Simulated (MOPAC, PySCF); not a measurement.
Isomers of C3H8O. Isolated molecules, 0 K electronic values unless said otherwise. One relaxed conformer stands for each flexible species; it need not be the lowest. Strings in code marks are SMILES.

Quantity: electronic energy of isomers of C3H8O relative to `CCCO` (C–C–C–O torsion -180°, C–C–O–H torsion 180°), in eV. Semi-empirical values (MOPAC) are differences of heats of formation.

Level 1: B3LYP/3-21G // PBE0-D3(BJ)/def2-TZVP (PySCF)
Level 2: PBE/6-31G* // PBE0-D3(BJ)/def2-TZVP (PySCF)
Level 3: HF/6-31G* // PBE0-D3(BJ)/def2-TZVP (PySCF)
Level 4: PM6 // PBE0-D3(BJ)/def2-TZVP (MOPAC)

| species | level 2 | level 3 | level 4 |
|---|---|---|---|
| `CCOC` (C–C–O–C torsion 72°) | 0.152 | 0.222 | 0.306 |

What does level 1 give for each?


- `CCOC` (C–C–O–C torsion 72°): 0.074
